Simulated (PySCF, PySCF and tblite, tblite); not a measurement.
**C₃H₅NS: a path driven as rotation about a bond, and NMR exchange**

Aim: the barrier and rate of rotation about a bond in C₃H₅NS (`N/C=C/C=S`), and what it does to NMR lines.

Computed with tblite 0.8.0 (tight binding) and PySCF 2.14.0 (DFT, with response routines of our own); each step states its level. Atoms count from 0 throughout.

## 1. The molecule as given

10 atoms, charge 0, multiplicity 1; geometry from: force field or distance geometry start.

Bonds of the start (Å): C1–C2 1.35, C1–H7 1.08, C2–C3 1.48, C2–H8 1.08, C3–H9 1.11, C3–S4 1.67, N0–C1 1.36, N0–H5 1.02, N0–H6 1.02.

## 2. GFN2-xTB relaxation, start minimum

The job: settings as JSON, then the geometry in Å.

```
{"job": {"xc": "GFN2-xTB", "basis": "xTB", "kind": "relax"}, "charge": 0, "multiplicity": 1}
N     -1.870700    -0.436800    -0.282600
C     -0.525400    -0.384300    -0.478500
C      0.364500     0.320200     0.251800
C      1.826100     0.347300     0.009600
S      2.697400    -0.402700    -1.199600
H     -2.269800     0.344300     0.243900
H     -2.404400    -0.624400    -1.136300
H     -0.193500    -1.024700    -1.285100
H      0.022600     0.934400     1.078200
H      2.362100     0.931400     0.782900
```

The run is started by

```sh
$ OMP_NUM_THREADS=1 python ens_run.py task.json out
```

One launch serves the whole session.

The log of the run:

```text
step      E/eV     max force
  0    -410.36470    1.954
  1    -410.45712    0.886
  2    -410.49703    0.650
  3    -410.51933    0.475
  4    -410.53152    0.309
  5    -410.54374    0.381
  6    -410.55498    0.428
  7    -410.56320    0.230
  8    -410.56830    0.209
  9    -410.57171    0.209
 10    -410.57433    0.156
 11    -410.57574    0.117
 12    -410.57680    0.104
 13    -410.57806    0.126
 14    -410.57977    0.131
 15    -410.58146    0.136
 16    -410.58276    0.091
 17    -410.58383    0.094
 18    -410.58489    0.112
 19    -410.58585    0.095
 20    -410.58661    0.069
 21    -410.58710    0.062
 22    -410.58743    0.068
 23    -410.58777    0.046
 24    -410.58811    0.050
 25    -410.58842    0.063
 26    -410.58869    0.049
 27    -410.58895    0.050
 28    -410.58918    0.048
 29    -410.58937    0.042
 30    -410.58955    0.042
 31    -410.58969    0.029
 32    -410.58977    0.018
 33    -410.58980    0.012
 34    -410.58981    0.011
 35    -410.58983    0.011
 36    -410.58985    0.009
 37    -410.58986    0.010
 38    -410.58987    0.011
 39    -410.58988    0.012
 40    -410.58990    0.012
 41    -410.58992    0.010
 42    -410.58994    0.011
 43    -410.58996    0.010
 44    -410.58997    0.007
 45    -410.58998    0.007
 46    -410.58999    0.006
 47    -410.58999    0.006
 48    -410.58999    0.005
 49    -410.59000    0.004
 50    -410.59000    0.002
```

Gain 0.225 eV; displacement 0.14 Å root mean square.

## 3. Relaxed scan, rotation

The job: settings as JSON, then the geometry in Å.

```
{"job": {"xc": "GFN2-xTB", "basis": "xTB", "coordinate": [["t", [1, 2, 3, 4], 0.25], ["t", [1, 2, 3, 9], 0.25], ["t", [8, 2, 3, 4], 0.25], ["t", [8, 2, 3, 9], 0.25]], "kind": "drive"}, "charge": 0, "multiplicity": 1}
N     -1.827766    -0.287371    -0.410399
C     -0.492229    -0.297672    -0.547931
C      0.379723     0.372199     0.250677
C      1.775497     0.323024     0.056164
S      2.553928    -0.514320    -1.121882
H     -2.252914     0.244434     0.329815
H     -2.419154    -0.807300    -1.031503
H     -0.099281    -0.890651    -1.363109
H      0.005341     0.970026     1.071269
H      2.385738     0.892287     0.751196
```

The log of the run:

```text
point  coordinate     E/eV
  0    -75.400     -410.55997
  1    -60.900     -410.47192
  2    -46.300     -410.33118
  3    -31.300     -410.16527
  4    -15.900     -410.01687
  5      0.100     -409.95053
  6     16.000     -410.00925
  7     31.500     -410.14730
  8     46.500     -410.30798
  9     61.300     -410.45094
 10     75.700     -410.54699
 11     90.200     -410.57952
```

The highest point is number 5, 14.1 kcal/mol above the first.

## 4. Nudged elastic band, leg 1

Changed since step 3:

```diff
@@ -1,2 +1,2 @@
-{"job": {"xc": "GFN2-xTB", "basis": "xTB", "coordinate": [["t", [1, 2, 3, 4], 0.25], ["t", [1, 2, 3, 9], 0.25], ["t", [8, 2, 3, 4], 0.25], ["t", [8, 2, 3, 9], 0.25]], "kind": "drive"}, "charge": 0, "multiplicity": 1}
+{"job": {"xc": "GFN2-xTB", "basis": "xTB", "kind": "neb"}, "charge": 0, "multiplicity": 1}
 N     -1.827766    -0.287371    -0.410399
```

The log of the run:

```text
image   E - E0 / eV
  0       0.0000
  1       0.1150
  2       0.4419
  3       0.6391
  4       0.3802
  5       0.1042
  6       0.0099
```

The highest point is number 3, 14.7 kcal/mol above the first.

## 5. Saddle search, leg 1

The job: settings as JSON, then the geometry in Å.

```
{"job": {"xc": "GFN2-xTB", "basis": "xTB", "kind": "saddle"}, "charge": 0, "multiplicity": 1}
N     -1.884465    -0.367952    -0.022688
C     -0.517577    -0.471100    -0.151323
C      0.365708     0.426424     0.284423
C      1.811511     0.245934     0.218236
S      2.741570     0.730468    -1.014731
H     -2.230388     0.548677     0.218140
H     -2.434967    -0.844643    -0.718263
H     -0.177334    -1.398093    -0.592400
H      0.034455     1.366712     0.709302
H      2.291485    -0.236427     1.069304
```

The log of the run:

```text
step      E/eV     max force
  0    -409.95093   0.0305
  1    -409.95143   0.0099
  2    -409.95143   0.0000
lowest wavenumbers (cm-1): -344.3 137.0 224.7 353.5 382.7 520.8
```

Point group C1; 1 imaginary mode, 344i cm⁻¹, carried by H9, H8, C1, C3. Steps downhill from it reached both ends.

## 6. Shieldings, start: PBE0/pcSseg-1

The job: settings as JSON, then the geometry in Å.

```
{"job": {"kind": "nmr", "xc": "PBE0", "basis": "pcSseg-1", "pop": false}, "charge": 0, "multiplicity": 1}
N     -1.827766    -0.287371    -0.410399
C     -0.492229    -0.297672    -0.547931
C      0.379723     0.372199     0.250677
C      1.775497     0.323024     0.056164
S      2.553928    -0.514320    -1.121882
H     -2.252914     0.244434     0.329815
H     -2.419154    -0.807300    -1.031503
H     -0.099281    -0.890651    -1.363109
H      0.005341     0.970026     1.071269
H      2.385738     0.892287     0.751196
```

The log of the run:

```text
coarse grid: 9048 points
cycle   1  E = -569.7739970567  dE =  7.232e-01  |g| = 3.645e-01  |ddm| = 3.024e+00
cycle   2  E = -569.6959163373  dE =  7.808e-02  |g| = 6.200e-01  |ddm| = 1.699e+00
cycle   3  E = -569.8269560765  dE = -1.310e-01  |g| = 1.296e-01  |ddm| = 1.108e+00
cycle   4  E = -569.8308005890  dE = -3.845e-03  |g| = 3.772e-02  |ddm| = 1.487e-01
cycle   5  E = -569.8311273876  dE = -3.268e-04  |g| = 1.930e-02  |ddm| = 7.935e-02
cycle   6  E = -569.8312255617  dE = -9.817e-05  |g| = 5.417e-03  |ddm| = 2.708e-02
cycle   7  E = -569.8312329332  dE = -7.371e-06  |g| = 1.809e-03  |ddm| = 6.235e-03
final grid: 83224 points
cycle   8  E = -569.8600291619  dE = -6.992e-06  |g| = 1.053e-02  |ddm| = 2.398e-02
cycle   9  E = -569.8599572210  dE =  7.194e-05  |g| = 1.864e-02  |ddm| = 3.304e-02
cycle  10  E = -569.8600577582  dE = -1.005e-04  |g| = 1.519e-03  |ddm| = 2.567e-02
cycle  11  E = -569.8600584524  dE = -6.941e-07  |g| = 3.376e-04  |ddm| = 2.380e-03
cycle  12  E = -569.8600584759  dE = -2.353e-08  |g| = 1.596e-04  |ddm| = 4.494e-04
cycle  13  E = -569.8600584820  dE = -6.080e-09  |g| = 4.864e-05  |ddm| = 1.764e-04
cycle  14  E = -569.8600584826  dE = -6.530e-10  |g| = 1.379e-05  |ddm| = 7.912e-05
converged SCF energy = -569.8600584826

GIAO shielding tensors (ppm)
atom      isotropic    diamagn.    paramagn.     s11        s22        s33       span
  0 N      163.316     319.808    -156.492     85.863    189.982    214.103    128.240
  1 C       37.841     252.839    -214.998    -53.679     14.227    152.976    206.655
  2 C       70.541     255.381    -184.840    -15.369     80.297    146.695    162.063
  3 C      -41.692     252.105    -293.797   -199.381    -76.141    150.446    349.826
  4 S     -154.016    1056.071   -1210.087  -1088.697   -178.212    804.862   1893.559
  5 H       27.062      31.919      -4.857     21.570     26.463     33.153     11.583
  6 H       27.156      29.545      -2.389     21.742     25.294     34.432     12.690
  7 H       23.434      29.870      -6.436     19.364     24.248     26.691      7.327
  8 H       25.361      32.992      -7.630     22.782     24.739     28.563      5.781
  9 H       21.362      28.506      -7.144     16.986     20.171     26.929      9.943
```

Wall time 6.1 s (1 thread of Intel Xeon Platinum 8559C, shared host); peak memory 0.53 GiB.

In short: HOMO -5.71 eV, LUMO -1.83 eV; dipole 6.25 D.

## 7. Shieldings, saddle of leg 1: PBE0/pcSseg-1

The job: settings as JSON, then the geometry in Å.

```
{"job": {"kind": "nmr", "xc": "PBE0", "basis": "pcSseg-1", "pop": false}, "charge": 0, "multiplicity": 1}
N     -1.885081    -0.362516    -0.022670
C     -0.518972    -0.474706    -0.155534
C      0.367715     0.415976     0.287494
C      1.814370     0.245052     0.220374
S      2.733653     0.738252    -1.017354
H     -2.224804     0.561343     0.198801
H     -2.439451    -0.846958    -0.709641
H     -0.186546    -1.405075    -0.595145
H      0.035116     1.352556     0.719894
H      2.304000    -0.223924     1.073782
```

The log of the run:

```text
coarse grid: 9048 points
cycle   1  E = -569.7657722095  dE =  6.760e-01  |g| = 3.654e-01  |ddm| = 2.983e+00
cycle   2  E = -569.7476736294  dE =  1.810e-02  |g| = 4.720e-01  |ddm| = 8.068e-01
cycle   3  E = -569.7990321899  dE = -5.136e-02  |g| = 1.289e-01  |ddm| = 5.123e-01
cycle   4  E = -569.8030605997  dE = -4.028e-03  |g| = 4.731e-02  |ddm| = 1.644e-01
cycle   5  E = -569.8036397437  dE = -5.791e-04  |g| = 1.388e-02  |ddm| = 5.548e-02
cycle   6  E = -569.8036843599  dE = -4.462e-05  |g| = 3.553e-03  |ddm| = 1.352e-02
cycle   7  E = -569.8036873621  dE = -3.002e-06  |g| = 1.281e-03  |ddm| = 4.605e-03
final grid: 83224 points
cycle   8  E = -569.8331659864  dE = -8.128e-06  |g| = 1.049e-02  |ddm| = 2.243e-02
cycle   9  E = -569.8331015466  dE =  6.444e-05  |g| = 1.839e-02  |ddm| = 2.674e-02
cycle  10  E = -569.8331918104  dE = -9.026e-05  |g| = 2.937e-03  |ddm| = 1.978e-02
cycle  11  E = -569.8331940171  dE = -2.207e-06  |g| = 4.299e-04  |ddm| = 2.778e-03
cycle  12  E = -569.8331940577  dE = -4.060e-08  |g| = 1.495e-04  |ddm| = 4.739e-04
cycle  13  E = -569.8331940630  dE = -5.283e-09  |g| = 3.059e-05  |ddm| = 1.515e-04
cycle  14  E = -569.8331940633  dE = -2.467e-10  |g| = 1.004e-05  |ddm| = 4.405e-05
converged SCF energy = -569.8331940633

GIAO shielding tensors (ppm)
atom      isotropic    diamagn.    paramagn.     s11        s22        s33       span
  0 N      192.387     317.555    -125.168    144.200    190.361    242.601     98.401
  1 C       50.396     251.827    -201.431    -49.405     53.622    146.971    196.376
  2 C       71.095     258.215    -187.120     -9.050    108.042    114.294    123.344
  3 C      -91.895     253.597    -345.492   -260.251   -159.385    143.950    404.201
  4 S     -793.077    1055.373   -1848.450  -2481.297   -579.788    681.855   3163.152
  5 H       28.777      31.940      -3.163     23.481     27.367     35.482     12.002
  6 H       28.791      30.087      -1.297     23.482     26.281     36.609     13.126
  7 H       25.949      31.228      -5.278     24.265     25.175     28.408      4.143
  8 H       26.056      32.324      -6.268     24.057     25.841     28.271      4.214
  9 H       19.417      27.943      -8.526     15.153     19.178     23.920      8.768
```

It took 8.1 s on 1 thread of Intel Xeon Platinum 8559C, shared host; peak memory 0.54 GiB.

Key values: HOMO -6.09 eV, LUMO -2.16 eV; dipole 3.23 D.

The fields below are evaluated on a grid from the run's orbitals.

Frontier orbitals at PBE0/pcSseg-1, with the share of their density that lies nearest to each atom:

```
orbital  energy (eV)                    lies on
   HOMO        -6.09  S4 39 %; C2 23 %; N0 16 %
   LUMO        -2.16   S4 44 %; C3 39 %; H9 8 %
```

ELF in a plane through or near 8 of the atoms.

Ten even steps from ' ' (0.00) to '@' (1.00):
```
                                                        
                                                        
                                                        
                      ..--==::                          
                      ##@@@@@@::                        
                    ..@@@@@@@@--    **%%##..            
          ..::--::  ..%%@@@@@@::  ==@@@@@@++            
        ..::::====----**%%@@**    ++@@@@@@==            
      ::::::::++++==%%++....++::..++%%@@##::            
    ..----::::**::####%%::--%%==**##++::**--..          
    ::++==::::++--++**%%++##++::==%%--::%%##==          
    --****==--++**++++--::==--++::****%%@@@@%%::        
    ::++**==----****==    ==@@@@%%::::**@@@@%%::        
      --++==----====::    %%@@@@@@--  ..####++          
        ::::::::----..    @@@@@@@@--                    
                          **@@@@@@::                    
                            ::--..                      
                                                        
                                                        
                                                        
```
The map spans 10.7 Å across and 8.2 Å up, centred on the molecule. Atoms in the plane (x, y in Å): N0 (1.9, 0.0), C1 (0.6, -0.4), C2 (-0.5, 0.4), C3 (-1.8, 0.0), H5 (2.1, 1.0), H6 (2.6, -0.6), H7 (0.5, -1.5), H8 (-0.3, 1.5).

log10 of the density (e/Å³) in the same plane.

Ten even steps from '0' (-4.0) to '9' (1.7):
```
0000000000000000000000000000
0000000000000000000000000000
0000000000011111000000000000
0000000011223332111100000000
0000011222344443222221000000
0001122333456654334443200000
0012233444566765455554310000
0123344555667765557764320000
0223445666778876667765421000
1234455689777777779875431000
1234456689777778779876531000
1234455677666678777776532000
1234455565555677765665431000
1123444444444577654444320000
0112333443333566543332210000
0001222332223444432211000000
0000111111111233221000000000
0000000000000111110000000000
0000000000000000000000000000
0000000000000000000000000000
```
The map spans 10.7 Å across and 8.2 Å up, centred on the molecule. Atoms in the plane (x, y in Å): N0 (1.9, 0.0), C1 (0.6, -0.4), C2 (-0.5, 0.4), C3 (-1.8, 0.0), H5 (2.1, 1.0), H6 (2.6, -0.6), H7 (0.5, -1.5), H8 (-0.3, 1.5).

On the surface of density 0.002 e/bohr³ the electrostatic potential runs from -1.28 V near S4 to 1.95 V near H6.

(Continued in part 2 of 2.)
